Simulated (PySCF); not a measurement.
**2-methylpentane: runs on many settings**

Aim: see how 2-methylpentane (`CCCC(C)C`) answers to the choice of functional, basis, grid and SCF options.

The runs use PySCF 2.14.0, with density-fitted response routines of our own; the level of theory stands in each step. All values are computed, except where a source is named. Atoms are numbered from 0 throughout.

1 further run of the same task is left out (for a known fault of the program). Runs told in other sessions of the task aren't counted.

## Step 1: The starting structure

20 atoms, charge 0, multiplicity 1; geometry from: GFN2-xTB.

Bonds of the start (Å): C0–C1 1.52, C1–C2 1.53, C2–C3 1.53, C3–C4 1.53, C3–C5 1.53, C0–H6 1.09, C0–H7 1.09, C0–H8 1.09, C1–H9 1.09, C1–H10 1.09, C2–H11 1.09, C2–H12 1.09, C3–H13 1.10, C4–H14 1.09, C4–H15 1.09, C4–H16 1.09, C5–H17 1.09, C5–H18 1.09, C5–H19 1.09.

## Step 2: NMR shieldings: revPBE/pcSseg-1

Job settings and geometry (Å):

```
{"job": {"kind": "nmr", "xc": "revPBE", "basis": "pcSseg-1", "pop": true, "grid": 0, "scf": {"max_cycle": 99}}, "charge": 0, "multiplicity": 1}
C      2.749634    -0.558464    -0.133104
C      1.368543    -0.568520     0.511328
C      0.378982     0.296549    -0.266129
C     -0.988908     0.434993     0.410975
C     -1.848504     1.437194    -0.358110
C     -1.716513    -0.904332     0.502688
H      2.697140    -0.936451    -1.152010
H      3.439169    -1.184331     0.429141
H      3.150674     0.452453    -0.164090
H      1.443937    -0.197135     1.536201
H      1.006658    -1.596712     0.554088
H      0.242032    -0.122462    -1.266143
H      0.809966     1.294327    -0.383860
H     -0.834203     0.817734     1.426576
H     -2.814767     1.565671     0.124736
H     -1.359991     2.407634    -0.408549
H     -2.018382     1.086656    -1.374070
H     -1.181129    -1.601071     1.141777
H     -2.712645    -0.764947     0.917221
H     -1.816841    -1.348107    -0.485639
```

Method: GIAO revPBE/pcSseg-1 NMR shielding, non-relativistic, gas phase.

Command:

```console
OMP_NUM_THREADS=1 python probes_run.py task.json out
```

This one command runs all jobs of the session in turn.

Standard output:

```text
final grid: 15200 points
cycle   1  E = -236.7949051235  dE =  1.316e-01  |g| = 6.628e-01  |ddm| = 3.688e+00
cycle   2  E = -236.6256240167  dE =  1.693e-01  |g| = 1.028e+00  |ddm| = 1.697e+00
cycle   3  E = -236.9200926646  dE = -2.945e-01  |g| = 6.172e-02  |ddm| = 1.119e+00
cycle   4  E = -236.9208038760  dE = -7.112e-04  |g| = 3.050e-02  |ddm| = 9.374e-02
cycle   5  E = -236.9210183823  dE = -2.145e-04  |g| = 6.215e-03  |ddm| = 2.787e-02
cycle   6  E = -236.9210270483  dE = -8.666e-06  |g| = 1.426e-03  |ddm| = 6.813e-03
cycle   7  E = -236.9210275691  dE = -5.208e-07  |g| = 3.754e-04  |ddm| = 1.982e-03
cycle   8  E = -236.9210275970  dE = -2.789e-08  |g| = 1.693e-04  |ddm| = 4.284e-04
cycle   9  E = -236.9210276044  dE = -7.361e-09  |g| = 2.470e-05  |ddm| = 2.048e-04
cycle  10  E = -236.9210276045  dE = -1.415e-10  |g| = 9.148e-06  |ddm| = 3.477e-05
converged SCF energy = -236.9210276045

GIAO shielding tensors (ppm)
atom      isotropic    diamagn.    paramagn.     s11        s22        s33       span
  0 C      164.533     244.972     -80.439    152.602    157.358    183.639     31.037
  1 C      154.641     247.979     -93.338    141.686    157.572    164.665     22.979
  2 C      135.089     250.232    -115.144    114.481    127.508    163.277     48.796
  3 C      146.890     245.995     -99.105    137.518    147.968    155.185     17.668
  4 C      155.411     247.029     -91.618    134.470    147.372    184.390     49.920
  5 C      159.408     248.200     -88.792    143.798    152.098    182.328     38.530
  6 H       30.827      29.710       1.117     26.912     29.217     36.354      9.442
  7 H       30.429      27.523       2.906     25.946     27.827     37.514     11.567
  8 H       30.806      29.513       1.293     26.922     29.104     36.393      9.472
  9 H       30.580      32.549      -1.970     25.726     30.975     35.038      9.312
 10 H       30.093      33.002      -2.909     24.631     31.793     33.855      9.225
 11 H       30.847      34.716      -3.869     27.598     31.681     33.263      5.664
 12 H       30.336      34.609      -4.273     25.704     31.575     33.728      8.024
 13 H       30.278      33.389      -3.111     27.300     28.914     34.621      7.322
 14 H       30.611      29.650       0.961     26.503     28.214     37.115     10.612
 15 H       30.595      30.644      -0.049     26.498     28.523     36.763     10.265
 16 H       30.989      30.966       0.023     28.107     29.106     35.755      7.648
 17 H       30.287      31.972      -1.685     25.284     29.862     35.715     10.431
 18 H       30.740      30.359       0.381     26.746     28.468     37.008     10.262
 19 H       31.344      31.866      -0.522     28.470     29.248     36.314      7.844
```

Wall time 19 s (1 thread of Arm Neoverse V1, shared host); peak memory 0.63 GiB.

A normal end doesn't make this result sound: grid level 0 is too coarse.

## Step 3: J couplings: OPBE/6-31G

Same as in step 2 but for these lines:

```diff
@@ -1,2 +1,2 @@
-{"job": {"kind": "nmr", "xc": "revPBE", "basis": "pcSseg-1", "pop": true, "grid": 0, "scf": {"max_cycle": 99}}, "charge": 0, "multiplicity": 1}
+{"job": {"kind": "j", "xc": "OPBE", "basis": "6-31G"}, "charge": 0, "multiplicity": 1}
 C      2.749634    -0.558464    -0.133104
```

Method: OPBE/6-31G indirect spin-spin coupling, non-relativistic, gas phase.

Standard output:

```text
coarse grid: 15200 points
cycle   1  E = -236.9126636555  dE =  1.361e-01  |g| = 6.059e-01  |ddm| = 3.626e+00
cycle   2  E = -236.8097713468  dE =  1.029e-01  |g| = 8.582e-01  |ddm| = 1.786e+00
cycle   3  E = -237.0197199228  dE = -2.099e-01  |g| = 2.764e-02  |ddm| = 1.061e+00
cycle   4  E = -237.0198272731  dE = -1.074e-04  |g| = 2.114e-02  |ddm| = 6.453e-02
cycle   5  E = -237.0199434047  dE = -1.161e-04  |g| = 1.828e-03  |ddm| = 2.399e-02
cycle   6  E = -237.0199444653  dE = -1.061e-06  |g| = 5.553e-04  |ddm| = 4.606e-03
final grid: 142456 points
cycle   7  E = -236.9323766681  dE = -1.054e-04  |g| = 1.321e-02  |ddm| = 5.038e-02
cycle   8  E = -236.9323309524  dE =  4.572e-05  |g| = 1.834e-02  |ddm| = 3.534e-02
cycle   9  E = -236.9324247964  dE = -9.384e-05  |g| = 4.891e-04  |ddm| = 2.155e-02
cycle  10  E = -236.9324248523  dE = -5.583e-08  |g| = 2.766e-04  |ddm| = 1.157e-03
cycle  11  E = -236.9324248720  dE = -1.974e-08  |g| = 2.391e-05  |ddm| = 2.778e-04
cycle  12  E = -236.9324248722  dE = -1.806e-10  |g| = 5.710e-06  |ddm| = 5.117e-05
converged SCF energy = -236.9324248722

Indirect spin-spin couplings (Hz)
  i      j    bonds     total        FC       PSO       DSO        SD
  0 C    1 C    1     37.901    37.849    -0.127     0.179         -
  0 C    2 C    2     -0.623    -0.511    -0.125     0.013         -
  0 C    3 C    3      5.543     5.595    -0.003    -0.049         -
  0 C    5 C    4     -0.204    -0.191     0.027    -0.040         -
  0 C    6 H    1    131.862   130.090     1.049     0.724         -
  0 C    7 H    1    130.102   128.300     1.108     0.694         -
  0 C    8 H    1    132.121   130.350     1.047     0.723         -
  0 C    9 H    2     -4.548    -4.536     0.174    -0.186         -
  0 C   10 H    2     -4.587    -4.586     0.171    -0.172         -
  0 C   11 H    3      1.517     1.490     0.011     0.015         -
  0 C   12 H    3      3.071     3.006    -0.004     0.069         -
  0 C   13 H    4     -0.516    -0.437     0.104    -0.183         -
  0 C   18 H    5     -0.175    -0.050     0.126    -0.251         -
  1 C    2 C    1     39.551    39.698    -0.374     0.226         -
  1 C    3 C    2     -0.171    -0.105    -0.101     0.035         -
  1 C    4 C    3      4.904     4.950     0.010    -0.056         -
  1 C    5 C    3      1.078     1.088    -0.031     0.020         -
  1 C    6 H    2     -4.742    -4.760     0.180    -0.162         -
  1 C    7 H    2     -3.776    -3.766     0.172    -0.182         -
  1 C    8 H    2     -4.712    -4.723     0.177    -0.166         -
  1 C    9 H    1    138.081   136.230     0.862     0.990         -
  1 C   10 H    1    137.688   135.847     0.839     1.002         -
  1 C   11 H    2     -4.157    -4.205     0.105    -0.056         -
  1 C   12 H    2     -4.652    -4.706     0.108    -0.054         -
  1 C   13 H    3      2.344     2.237    -0.013     0.119         -
  1 C   14 H    4      1.303     1.447     0.132    -0.275         -
  1 C   15 H    4     -0.237    -0.147     0.085    -0.174         -
  1 C   16 H    4     -0.417    -0.321     0.110    -0.206         -
  1 C   17 H    4      0.216     0.037    -0.109     0.287         -
  2 C    3 C    1     40.512    40.677    -0.418     0.253         -
  2 C    4 C    2     -0.097     0.000    -0.119     0.022         -
  2 C    5 C    2     -1.522    -1.450    -0.091     0.019         -
  2 C    6 H    3      2.276     2.236    -0.025     0.065         -
  2 C    7 H    3      9.778    10.034     0.140    -0.396         -
  2 C    8 H    3      2.078     2.048    -0.025     0.056         -
  2 C    9 H    2     -4.103    -4.139     0.090    -0.054         -
  2 C   10 H    2     -4.337    -4.371     0.086    -0.052         -
  2 C   11 H    1    137.964   136.116     0.758     1.090         -
  2 C   12 H    1    137.342   135.474     0.792     1.076         -
  2 C   13 H    2     -3.385    -3.455     0.077    -0.006         -
  2 C   14 H    3      9.117     9.367     0.150    -0.400         -
  2 C   15 H    3      1.953     1.905    -0.036     0.084         -
  2 C   16 H    3      2.342     2.300    -0.036     0.078         -
  2 C   17 H    3      0.910     0.901    -0.010     0.019         -
  2 C   18 H    3      7.823     8.065     0.160    -0.402         -
  2 C   19 H    3      3.136     3.080    -0.039     0.095         -
  3 C    4 C    1     39.150    39.216    -0.281     0.215         -
  3 C    5 C    1     39.036    39.133    -0.317     0.219         -
  3 C    6 H    4     -0.460    -0.371     0.090    -0.179         -
  3 C    7 H    4      0.893     1.021     0.112    -0.239         -
  3 C    8 H    4     -0.422    -0.337     0.065    -0.150         -
  3 C    9 H    3      2.601     2.503    -0.054     0.153         -
  3 C   10 H    3      0.893     0.857    -0.027     0.062         -
  3 C   11 H    2     -4.257    -4.359     0.087     0.015         -
  3 C   12 H    2     -3.991    -4.071     0.064     0.017         -
  3 C   13 H    1    144.292   142.402     0.697     1.193         -
  3 C   14 H    2     -3.887    -3.916     0.120    -0.091         -
  3 C   15 H    2     -3.685    -3.715     0.117    -0.087         -
  3 C   16 H    2     -4.799    -4.853     0.123    -0.069         -
  3 C   17 H    2     -3.980    -4.002     0.091    -0.069         -
  3 C   18 H    2     -4.002    -4.042     0.119    -0.079         -
  3 C   19 H    2     -4.699    -4.747     0.106    -0.058         -
  4 C    5 C    2     -1.233    -1.123    -0.112     0.003         -
  4 C    7 H    5      0.189     0.293     0.116    -0.221         -
  4 C    9 H    4     -0.497    -0.415     0.113    -0.196         -
  4 C   10 H    4     -0.510    -0.393     0.128    -0.245         -
  4 C   11 H    3      1.653     1.624    -0.009     0.038         -
  4 C   12 H    3      2.809     2.727    -0.019     0.102         -
  4 C   13 H    2     -3.886    -3.874     0.101    -0.113         -
  4 C   14 H    1    130.661   128.851     1.043     0.768         -
  4 C   15 H    1    130.669   128.862     1.034     0.772         -
  4 C   16 H    1    132.207   130.427     0.984     0.796         -
  4 C   17 H    3      9.725     9.991     0.178    -0.443         -
  4 C   18 H    3      2.918     2.875     0.004     0.039         -
  4 C   19 H    3      1.951     1.957     0.010    -0.017         -
  5 C    8 H    5      0.169     0.273     0.106    -0.210         -
  5 C   10 H    4      0.216     0.043    -0.097     0.270         -
  5 C   11 H    3      2.907     2.836     0.010     0.061         -
  5 C   12 H    3      6.945     7.182     0.188    -0.425         -
  5 C   13 H    2     -3.352    -3.365     0.114    -0.102         -
  5 C   14 H    3      2.124     2.102     0.007     0.014         -
  5 C   15 H    3      9.270     9.543     0.176    -0.450         -
  5 C   16 H    3      2.552     2.546    -0.003     0.009         -
  5 C   17 H    1    129.984   128.157     1.018     0.809         -
  5 C   18 H    1    130.930   129.099     1.045     0.786         -
  5 C   19 H    1    131.593   129.780     0.992     0.820         -
  6 H    7 H    2    -19.466   -17.966     1.052    -2.552         -
  6 H    8 H    2    -19.075   -17.623     1.007    -2.460         -
  6 H    9 H    3     11.788    13.563     1.014    -2.788         -
  6 H   10 H    3      3.180     3.532     0.056    -0.407         -
  6 H   11 H    4      0.299    -0.367    -0.681     1.347         -
  6 H   12 H    4     -0.481    -0.236     0.015    -0.260         -
  6 H   13 H    5     -0.511     0.064     0.482    -1.057         -
  6 H   14 H    6     -0.404     0.035     0.376    -0.814         -
  6 H   15 H    6     -0.222     0.000     0.214    -0.436         -
  6 H   17 H    6     -0.165     0.011     0.154    -0.330         -
  6 H   18 H    6     -0.485     0.001     0.385    -0.871         -
  7 H    8 H    2    -19.326   -17.818     1.052    -2.560         -
  7 H    9 H    3      2.755     3.132     0.063    -0.439         -
  7 H   10 H    3      2.928     3.263     0.031    -0.366         -
  7 H   11 H    4     -1.381    -0.500     0.536    -1.418         -
  7 H   12 H    4     -1.250    -0.346     0.546    -1.450         -
  7 H   13 H    5     -0.506    -0.098     0.342    -0.750         -
  7 H   14 H    6     -0.175     0.301     0.403    -0.879         -
  7 H   15 H    6     -0.394     0.010     0.337    -0.741         -
  7 H   16 H    6     -0.398     0.034     0.364    -0.796         -
  7 H   18 H    6     -0.373     0.112     0.386    -0.872         -
  7 H   19 H    6     -0.338     0.016     0.279    -0.633         -
  8 H    9 H    3      3.310     3.673     0.069    -0.433         -
  8 H   10 H    3     11.471    13.238     1.007    -2.774         -
  8 H   11 H    4     -0.618    -0.223     0.142    -0.537         -
  8 H   12 H    4      0.296    -0.485    -0.759     1.540         -
  8 H   14 H    6     -0.400     0.002     0.343    -0.745         -
  8 H   16 H    6     -0.231    -0.000     0.220    -0.451         -
  8 H   17 H    6     -0.374     0.039     0.362    -0.774         -
  8 H   18 H    6     -0.364     0.165     0.437    -0.967         -
  8 H   19 H    6     -0.429    -0.006     0.357    -0.779         -
  9 H   10 H    2    -18.565   -17.542     0.817    -1.840         -
  9 H   11 H    3     10.199    11.840     0.988    -2.628         -
  9 H   12 H    3      2.375     2.654     0.047    -0.325         -
  9 H   13 H    4      0.421    -0.509    -0.863     1.792         -
  9 H   14 H    5     -0.558    -0.121     0.386    -0.823         -
  9 H   15 H    5     -0.180     0.061     0.195    -0.436         -
  9 H   16 H    5     -0.536     0.067     0.513    -1.117         -
  9 H   17 H    5      0.434     0.055    -0.377     0.757         -
  9 H   18 H    5     -0.447     0.036     0.337    -0.820         -
  9 H   19 H    5     -0.553     0.061     0.427    -1.042         -
 10 H   11 H    3      4.088     4.196    -0.102    -0.007         -
 10 H   12 H    3     10.630    12.277     0.978    -2.625         -
 10 H   13 H    4     -0.541    -0.252     0.104    -0.393         -
 10 H   14 H    5     -0.668    -0.127     0.471    -1.012         -
 10 H   15 H    5     -0.567     0.045     0.512    -1.125         -
 10 H   16 H    5     -0.340     0.030     0.306    -0.676         -
 10 H   17 H    5      0.674    -0.840    -1.211     2.726         -
 10 H   18 H    5     -0.708    -0.197     0.322    -0.833         -
 10 H   19 H    5      0.400     0.053    -0.387     0.734         -
 11 H   12 H    2    -18.814   -17.952     0.730    -1.592         -
 11 H   13 H    3      8.929    10.505     1.018    -2.594         -
 11 H   14 H    4     -1.342    -0.452     0.582    -1.472         -
 11 H   15 H    4     -0.562    -0.219     0.123    -0.466         -
 11 H   16 H    4      0.309    -0.414    -0.720     1.443         -
 11 H   17 H    4     -0.636    -0.249     0.137    -0.525         -
 11 H   18 H    4     -1.308    -0.459     0.563    -1.412         -
 11 H   19 H    4      0.314    -0.515    -0.794     1.624         -
 12 H   13 H    3      2.102     2.238    -0.010    -0.126         -
 12 H   14 H    4     -0.940    -0.075     0.548    -1.413         -
 12 H   15 H    4      0.367    -0.503    -0.835     1.705         -
 12 H   16 H    4     -0.476    -0.255     0.009    -0.229         -
 12 H   17 H    4     -1.465    -0.523     0.653    -1.595         -
 12 H   18 H    4      0.455     1.410     0.763    -1.718         -
 12 H   19 H    4     -1.190    -0.359     0.593    -1.423         -
 13 H   14 H    3      2.831     3.086     0.018    -0.273         -
 13 H   15 H    3      2.832     3.068     0.011    -0.247         -
 13 H   16 H    3     10.514    12.195     1.027    -2.708         -
 13 H   17 H    3      3.626     3.776    -0.092    -0.058         -
 13 H   18 H    3      1.979     2.289     0.060    -0.371         -
 13 H   19 H    3     10.170    11.839     1.015    -2.684         -
 14 H   15 H    2    -19.308   -17.886     0.987    -2.409         -
 14 H   16 H    2    -19.314   -17.938     0.960    -2.337         -
 14 H   17 H    4     -1.026    -0.139     0.554    -1.441         -
 14 H   18 H    4      0.252    -0.479    -0.704     1.435         -
 14 H   19 H    4     -0.679    -0.215     0.185    -0.649         -
 15 H   16 H    2    -19.280   -17.910     0.954    -2.324         -
 15 H   17 H    4      1.748     2.760     0.768    -1.780         -
 15 H   18 H    4     -0.904     0.030     0.594    -1.528         -
 15 H   19 H    4     -1.367    -0.417     0.618    -1.569         -
 16 H   17 H    4     -1.347    -0.377     0.619    -1.589         -
 16 H   18 H    4     -0.575    -0.235     0.080    -0.420         -
 16 H   19 H    4      0.200    -0.389    -0.617     1.206         -
 17 H   18 H    2    -19.628   -18.267     0.938    -2.299         -
 17 H   19 H    2    -19.143   -17.800     0.895    -2.238         -
 18 H   19 H    2    -19.454   -18.093     0.927    -2.288         -
```

It took 13 s on 1 thread of Arm Neoverse V1, shared host; peak memory 0.48 GiB.

The basis is not made for couplings: without tight functions at the nuclei these values are rough.

A choice of the couplings up to four bonds, sorted by the number of bonds, with means over like pairs; isotopes 13C, 1H:

```csv
pair,bonds,J (Hz),Fermi contact (Hz),dihedral (°)
C3–H13,1,144.3,142.4,–
C1–H9,1,137.9,136.0,–
C2–H11,1,137.7,135.8,–
C0–H6,1,131.4,129.6,–
C4–H14,1,131.0,129.2,–
C2–C3,1,40.5,40.7,–
C1–C2,1,39.6,39.7,–
C3–C4,1,39.1,39.2,–
C0–C1,1,37.9,37.8,–
H14–H15,2,-19.4,-18.0,–
H6–H7,2,-19.3,-17.8,–
H11–H12,2,-18.8,-18.0,–
H9–H10,2,-18.6,-17.5,–
C0–H9,2,-4.6,-4.6,–
C1–H6,2,-4.4,-4.4,–
C1–H11,2,-4.4,-4.5,–
C2–H9,2,-4.2,-4.3,–
C3–H14,2,-4.2,-4.2,–
H9–H11,3,10.4,12.1,-175
H6–H9,3,5.9,6.7,–
C0–C3,3,5.5,5.6,-174
H11–H13,3,5.5,6.4,–
H13–H14,3,5.3,6.0,–
C4–H17,3,4.8,4.8,–
C2–H6,3,4.7,4.8,–
C2–H14,3,4.2,4.3,–
C4–H11,3,3.6,3.6,–
```

Means hide unlike values in this fixed geometry: H6–H9 from 2.8 to 11.8 Hz; H11–H13 from 2.1 to 8.9 Hz; H13–H14 from 2.0 to 10.5 Hz. They hold only if the pairs exchange fast.

The spin-dipole term was not solved, so all couplings lack that part.

(Continued in part 2 of 2.)
